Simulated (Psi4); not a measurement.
# PO (SMILES O=[P]): UCCSD/6-311++G(3df,3pd) (sweep point 9)

What is the vertical ionisation energy of PO at UCCSD/6-311++G(3df,3pd) (sweep point 9)? 

Program for the calculation: Psi4 1.11.

7 further runs of the same task are left out: 5 that didn't finish, 2 set aside as unsound or not needed.

## 1. The molecule

PO has 2 atoms, charge 0, and is taken as a doublet. SMILES: `O=[P]`. The coordinates come from a GFN2-xTB relaxation.

Bond lengths: O1–P2 1.455 Å.

## 2. A single-point energy at UCCSD/6-311++G(3df,3pd) (sweep point 9)

File calc.inp:

```
memory 1.6 GB

molecule mol {
  0 2
  O      0.000000     0.000000     0.000000
  P      0.000000     0.000000     1.455090
  symmetry c1
}

set basis 6-311++G(3df,3pd)
set reference uhf
set puream true
set scf_type pk
set num_frozen_docc 6
set maxiter 150

energy('ccsd')
```

Launch:

```console
$ psi4 calc.inp calc.out -n 1
```

calc.out:

```text
[...]
  Running in c1 symmetry.
[...]
  Nuclear repulsion =   43.640781862565198
[...]
  Multiplicity = 2
[...]
  Nalpha       = 12
  Nbeta        = 11
[...]
    Number of basis functions: 86
[...]
   @UHF iter   1:  -415.52046614548794   -6.50255e-01   5.76165e-03 ADIIS/DIIS
[...]
   @UHF iter  17:  -415.61927187998481   -8.41283e-12   5.58045e-09 DIIS
[...]
   @S^2 Observed:                7.711386845E-01
[...]
    Orbital Energies [Eh]
    ---------------------
    Alpha Occupied:
       1A    -80.023183     2A    -20.591911     3A     -7.562465
       4A     -5.463844     5A     -5.453292     6A     -5.452344
       7A     -1.375157     8A     -0.764679     9A     -0.611429
      10A     -0.561473    11A     -0.539159    12A     -0.335199
    Alpha Virtual:
      13A      0.002618    14A      0.053907    15A      0.073727
      16A      0.082564    17A      0.090101    18A      0.189823
      19A      0.274606    20A      0.284505    21A      0.285376
      22A      0.287505    23A      0.293206    24A      0.299068
      25A      0.380235    26A      0.395081    27A      0.421750
[...]
  @UHF Final Energy:  -415.61927187998481
   => Energetics <=
    Nuclear Repulsion Energy =             43.6407818625651984
    One-Electron Energy =                -661.6780488826690316
    Two-Electron Energy =                 202.4179951401191033
    Total Energy =                       -415.6192718799847512
  UHF NO Occupations:
  HONO-2 :   10  A 1.9967578
  HONO-1 :   11  A 1.9929242
[...]
 Multipole Moments:
 ------------------------------------------------------------------------------------
     Multipole            Electronic (a.u.)      Nuclear  (a.u.)        Total (a.u.)
 ------------------------------------------------------------------------------------
 L = 1.  Multiply by 2.5417464519 to convert [e a0] to [Debye]
 Dipole X            :         -0.0000000            0.0000000           -0.0000000
 Dipole Y            :         -0.0000000            0.0000000           -0.0000000
 Dipole Z            :          1.4317242           -0.4605270            0.9711972
 Magnitude           :                                                    0.9711972
[...]
      * MP2 total energy                      = -415.972792035337307
[...]
      * CCSD total energy                     = -415.980854120111246
[...]
```

Run time: 18 s. Hardware: 1 thread of AMD EPYC 9R45 (Zen 5), shared host; peak memory 0.7 GiB.

## 3. The singlet cation, same level

File op.inp:

```
memory 1.6 GB

molecule system {
  1 1
  O      0.000000     0.000000     0.000000
  P      0.000000     0.000000     1.455090
  symmetry c1
}

set basis 6-311++G(3df,3pd)
set puream true
set scf_type pk
set num_frozen_docc 6

e = energy('ccsd')
```

Launch:

```console
$ psi4 op.inp op.out -n 1
```

op.out:

```text
[...]
  Running in c1 symmetry.
[...]
  Nuclear repulsion =   43.640781862565198
[...]
  Multiplicity = 1
[...]
  Nalpha       = 11
  Nbeta        = 11
[...]
    Number of basis functions: 86
[...]
   @RHF iter   1:  -415.20235445126843   -3.32143e-01   5.60176e-03 ADIIS/DIIS
[...]
   @RHF iter  10:  -415.31246852522656   -5.08180e-11   8.32365e-09 DIIS
[...]
    Orbital Energies [Eh]
    ---------------------
    Doubly Occupied:
       1A    -80.408057     2A    -20.933837     3A     -7.940693
       4A     -5.830822     5A     -5.830822     6A     -5.830161
       7A     -1.681797     8A     -1.054304     9A     -0.861864
      10A     -0.848534    11A     -0.848534
[...]
  @RHF Final Energy:  -415.31246852522656
   => Energetics <=
    Nuclear Repulsion Energy =             43.6407818625651984
    One-Electron Energy =                -653.7676512745825903
    Two-Electron Energy =                 194.8144008867907928
    Total Energy =                       -415.3124685252266204
[...]
 Multipole Moments:
 ------------------------------------------------------------------------------------
     Multipole            Electronic (a.u.)      Nuclear  (a.u.)        Total (a.u.)
 ------------------------------------------------------------------------------------
 L = 1.  Multiply by 2.5417464519 to convert [e a0] to [Debye]
 Dipole X            :         -0.0000000            0.0000000           -0.0000000
 Dipole Y            :         -0.0000000            0.0000000           -0.0000000
 Dipole Z            :          2.0887228           -0.4605270            1.6281958
 Magnitude           :                                                    1.6281958
[...]
      * MP2 total energy                      = -415.676998200018545
[...]
      * CCSD total energy                     = -415.674825324141466
[...]
```

Wall time 8.1 s (1 thread of AMD EPYC 9R45 (Zen 5), shared host); peak memory 0.7 GiB.

## 4. What came out

Level: UCCSD/6-311++G(3df,3pd) (sweep point 9), 6 core orbitals frozen.

| quantity | value |
| --- | --- |
| doublet PO: total energy | -415.98085 Eh |
| doublet PO: HOMO energy (Hartree–Fock orbitals) (highest over α and β) | -9.12 eV |
| doublet PO: LUMO energy (Hartree–Fock orbitals) (lowest over α and β) | 0.07 eV |
| doublet PO: correlation energy (6 core orbitals frozen) | -361.6 mEh |
| doublet PO: ⟨S²⟩ of the reference determinant | 0.771 |
| doublet PO: T1 diagnostic | 0.034 |
| singlet cation: total energy | -415.67483 Eh |
| singlet cation: HOMO energy (Hartree–Fock orbitals) | -23.09 eV |
| singlet cation: LUMO energy (Hartree–Fock orbitals) | -7.64 eV |
| singlet cation: HOMO–LUMO gap (Hartree–Fock orbitals) | 15.45 eV |
| singlet cation: correlation energy (6 core orbitals frozen) | -362.4 mEh |
| singlet cation: T1 diagnostic | 0.028 |
| vertical ionisation energy (to the singlet cation) | 8.327 eV |

What this shows: The vertical ionisation energy comes to 8.33 eV (192 kcal/mol). Only the singlet of the ionised species was computed; a triplet could lie lower. The T1 diagnostic (singlet cation) of 0.028 is above the customary mark for such species, so a single reference may not serve.
